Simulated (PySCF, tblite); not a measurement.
# C₃H₈S: changes of charge, electronic excitations, EPR parameters, part 3 of 3

tblite 0.8.0 and PySCF 2.14.0. Atoms count from 0.

## (20) Single point (C₃H₈S): wB97X-D3(BJ)/def2-SVP

Geometry: PBE0-D3(BJ)/def2-SVP, that of another charge or spin state.

What the job is given:

```
{"job": {"kind": "sp", "xc": "wB97X", "basis": "def2-SVP", "d3": "d3bj", "grid": 2}, "charge": 0, "multiplicity": 1}
C     -1.563852    -0.055890    -0.117979
C     -0.140056    -0.562678     0.067629
C      0.851118     0.599213    -0.235458
S      2.530739     0.021897    -0.204905
H     -1.759103     0.255184    -1.154109
H     -1.792697     0.782937     0.554710
H     -2.253928    -0.881184     0.118846
H      0.059687    -1.406822    -0.610393
H      0.021174    -0.914527     1.098853
H      0.740416     1.400790     0.517011
H      0.700491     1.015091    -1.243583
H      2.619894    -0.276246     1.123800
```

Standard output:

```text
coarse grid: 9848 points
cycle   1  E = -517.1265003174  dE =  2.506e-01  |g| = 2.438e-01  |ddm| = 3.184e+00
cycle   2  E = -517.1442319054  dE = -1.773e-02  |g| = 1.349e-01  |ddm| = 5.305e-01
cycle   3  E = -517.1487178439  dE = -4.486e-03  |g| = 2.991e-02  |ddm| = 1.848e-01
cycle   4  E = -517.1489931377  dE = -2.753e-04  |g| = 1.036e-02  |ddm| = 4.623e-02
cycle   5  E = -517.1490265699  dE = -3.343e-05  |g| = 1.723e-03  |ddm| = 1.791e-02
cycle   6  E = -517.1490281019  dE = -1.532e-06  |g| = 5.042e-04  |ddm| = 5.867e-03
final grid: 88352 points
cycle   7  E = -517.2018926054  dE = -1.186e-05  |g| = 2.309e-03  |ddm| = 1.315e-02
cycle   8  E = -517.2018933573  dE = -7.519e-07  |g| = 1.738e-03  |ddm| = 4.480e-03
cycle   9  E = -517.2018941200  dE = -7.627e-07  |g| = 1.228e-04  |ddm| = 1.835e-03
cycle  10  E = -517.2018941264  dE = -6.412e-09  |g| = 6.350e-05  |ddm| = 3.695e-04
converged SCF energy = -517.2018941264
```

It took 2.4 s on 1 thread of Intel Xeon Platinum 8488C, shared host; peak memory 0.54 GiB.

Energy -517.201894 Eh. This run belongs to a set with a faulty input, which the set's summary names.

## (21) Single point (C3H8S+ (quartet)): wB97X-D3(BJ)/def2-SVP

Geometry: PBE0-D3(BJ)/def2-SVP, that of another charge or spin state.

The job, as its differences from that of step 20:

```diff
@@ -1,2 +1,2 @@
-{"job": {"kind": "sp", "xc": "wB97X", "basis": "def2-SVP", "d3": "d3bj", "grid": 2}, "charge": 0, "multiplicity": 1}
+{"job": {"kind": "sp", "xc": "wB97X", "basis": "def2-SVP", "d3": "d3bj", "grid": 2}, "charge": 1, "multiplicity": 4}
 C     -1.563852    -0.055890    -0.117979
```

Standard output:

```text
coarse grid: 9848 points
cycle   1  E = -516.4305758260  dE =  9.465e-01  |g| = 2.911e-01  |ddm| = 4.499e+00
cycle   2  E = -516.4783503347  dE = -4.777e-02  |g| = 2.370e-01  |ddm| = 1.645e+00
cycle   3  E = -516.5091999250  dE = -3.085e-02  |g| = 4.473e-02  |ddm| = 4.342e-01
cycle   4  E = -516.5145500005  dE = -5.350e-03  |g| = 3.150e-02  |ddm| = 3.693e-01
cycle   5  E = -516.5170578577  dE = -2.508e-03  |g| = 1.651e-02  |ddm| = 2.773e-01
cycle   6  E = -516.5191721747  dE = -2.114e-03  |g| = 1.349e-02  |ddm| = 2.826e-01
cycle   7  E = -516.5200083614  dE = -8.362e-04  |g| = 8.435e-03  |ddm| = 1.262e-01
cycle   8  E = -516.5207479617  dE = -7.396e-04  |g| = 5.136e-03  |ddm| = 1.010e-01
cycle   9  E = -516.5210909315  dE = -3.430e-04  |g| = 2.298e-03  |ddm| = 6.716e-02
cycle  10  E = -516.5211465636  dE = -5.563e-05  |g| = 1.018e-03  |ddm| = 2.421e-02
cycle  11  E = -516.5211558669  dE = -9.303e-06  |g| = 5.319e-04  |ddm| = 1.227e-02
final grid: 88352 points
cycle  12  E = -516.5741795651  dE = -1.165e-05  |g| = 1.495e-03  |ddm| = 1.143e-02
cycle  13  E = -516.5741805562  dE = -9.911e-07  |g| = 1.356e-03  |ddm| = 5.071e-03
cycle  14  E = -516.5741817252  dE = -1.169e-06  |g| = 2.941e-04  |ddm| = 2.578e-03
cycle  15  E = -516.5741822314  dE = -5.062e-07  |g| = 2.584e-04  |ddm| = 3.985e-03
cycle  16  E = -516.5741826723  dE = -4.410e-07  |g| = 2.236e-04  |ddm| = 4.057e-03
cycle  17  E = -516.5741835838  dE = -9.114e-07  |g| = 1.410e-04  |ddm| = 1.150e-02
cycle  18  E = -516.5741840115  dE = -4.277e-07  |g| = 1.027e-04  |ddm| = 9.354e-03
cycle  19  E = -516.5741841634  dE = -1.519e-07  |g| = 5.990e-05  |ddm| = 5.763e-03
cycle  20  E = -516.5741842180  dE = -5.455e-08  |g| = 3.766e-05  |ddm| = 3.035e-03
cycle  21  E = -516.5741842404  dE = -2.248e-08  |g| = 2.187e-05  |ddm| = 1.824e-03
cycle  22  E = -516.5741842479  dE = -7.453e-09  |g| = 1.181e-05  |ddm| = 9.443e-04
converged SCF energy = -516.5741842479
```

It took 7.5 s on 1 thread of Intel Xeon Platinum 8488C, shared host.

Energy -516.574184 Eh. This run belongs to a set with a faulty input, which the set's summary names.

## (22) Changes of charge: wB97X-D3(BJ)/def2-SVP

This step combines the energies above: geometries from PBE0-D3(BJ)/def2-SVP, zero-point and thermal terms from PBE0-D3(BJ)/def2-SVP.

What the job is given:

```
{"job": {"kind": "rx", "dirs": [1], "geom": {"xc": "PBE0", "basis": "def2-SVP", "d3": "d3bj", "grid": 1}, "hess": 1, "level": {"xc": "wB97X", "basis": "def2-SVP", "d3": "d3bj"}}, "charge": 0, "multiplicity": 1}
C     -1.577634    -0.158074    -0.042190
C     -0.108964    -0.538704     0.070061
C      0.821549     0.612797    -0.274781
S      2.590177     0.190888    -0.239598
H     -1.834609     0.151961    -1.067795
H     -1.830114     0.678486     0.629021
H     -2.230245    -1.003701     0.221939
H      0.121406    -1.390452    -0.590697
H      0.111687    -0.883369     1.095331
H      0.637671     1.481767     0.377359
H      0.645133     0.954501    -1.307742
H      2.654109    -0.098920     1.078216
```

Output (the driver's rows laid out field by field):

```text
ionisation and electron attachment, wB97X-D3(BJ)/def2-SVP // PBE0-D3(BJ)/def2-SVP

row 1
  change                  oxidation
  charge                  1
  multiplicity            2
  vertical_ev             17.1525
  vertical_s2             3.755
  formula                 C3H8S
  smiles                  CCC[SH+]
  kept                    yes
  pieces                  1
  point_group             C1
  adiabatic_electronic_ev 17.1766
  adiabatic_ev            17.1382
  free_energy_ev          17.1123
  s2                      3.756
  bonds_moved             2 3 1.819 1.776; 1 2 1.52 1.557; 3 11 1.351 1.365
  spin_on                 3 S 1.951; 11 H 0.397; 2 C 0.354; 1 C 0.122
  charge_moved            3 S 0.865; 11 H -0.169; 2 C -0.107; 9 H 0.086
  vertical_back_ev        17.0809
  relaxation_parent_ev    0.0958
  relaxation_ion_ev       -0.0241
  reorganisation_ev       0.0717
  faults                  relaxed_structure_higher_than_vertical
```

It took 20 s on 1 thread of Intel Xeon Platinum 8488C, shared host.

**Diagnosis.** The input is at fault (one of the partners is given too high a spin), so its values are no properties of the molecule.

## (23) Summary of results

This closing draws on all 3 parts.

```
                                     quantity                                value
    strongest single infrared mode (GFN2-xTB)                2433 cm⁻¹, 136 km/mol
                 zero-point energy (GFN2-xTB)                        63.6 kcal/mol
                                  point group                                   C1
         rotational constants (main isotopes)                24.08, 2.34, 2.25 GHz
ionisation energy (wB97X-D3(BJ)/ma-def2-TZVP)  vertical 9.27 eV, adiabatic 9.16 eV
              lowest singlet (PBE0/def2-SVPD)          5.48 eV (226 nm), f = 0.007
     brightest single state of those computed          state 6, 7.92 eV, f = 0.032
                                         runs   0 failed, 1 ended on unsound input
```

**Reading.** All 30 modes are real, so the xTB geometry is a minimum. The strongest single mode, at 2433 cm⁻¹, moves mainly H11. GFN2-xTB is a fitted tight-binding method: band positions and strengths are rough. Its intensities can rank the bands wrongly. Over 3 steps the energy fell by 0.039 eV; of the close pairs, S3–H11 changed most, 1.332 to 1.351 Å (PBE0/def2-SVP). At wB97X-D3(BJ)/ma-def2-TZVP, relaxation with the zero-point term after oxidation moves the energy taken up from 9.27 eV (vertical) to 9.16 eV (adiabatic, with zero-point energy). The first singlet state (HOMO→LUMO 0.92) lies at 5.48 eV and is weak; of the 6 states computed, the strongest absorption comes from state 6 at 7.92 eV (the last computed, so partners may be missing). States above −ε(HOMO) lie where TDDFT describes them poorly and they hang on the basis; the brightest is among them.
